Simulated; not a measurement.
Input (PBE0/STO-3G):

Input:
```yaml
crystal:
  periodic: [false, false, false]
  atoms:
    - {symbol: N, position_ang: [-0.00000000, -0.00000000, -0.55206952]}
    - {symbol: N, position_ang: [0.00000000, 0.00000000, 0.55206952]}
basis:
  gaussian:
    orbitals: STO-3G
hamiltonian:
  xc: {name: PBE0}
total_charge: 1
magnetization: {spin_polarized: true, initial_magnetization: 1}
```

End of the output:

```
Functional definition: PBE0
integrals: 0.00 GiB planned
133 factors; integrals over basis functions are off by at most 2.9e-6 eV
mean field: 0.05 GiB planned
mean field evaluation 1: about -2922.3497 eV, gradient 2.7e0 eV
mean field evaluation 2: about -2922.4141 eV, gradient 4.1e-1 eV
mean field evaluation 4: about -2922.3770 eV, gradient 1.4e-1 eV
mean field evaluation 8: about -2922.3772 eV, gradient 1.3e-3 eV
mean field -2922.37717148 eV, -107.3953801933 hartree, gradient 1.3e-6 eV, S^2 0.753107; 0 other end points of the search recorded, 0 dependent functions left out
reference -2922.37717725 eV, -107.3953804057 hartree; 7, 6 occupied and 3, 4 virtual orbitals, 133 factors
Total energy: -2922.37717725 eV, -107.3953804057 hartree
```
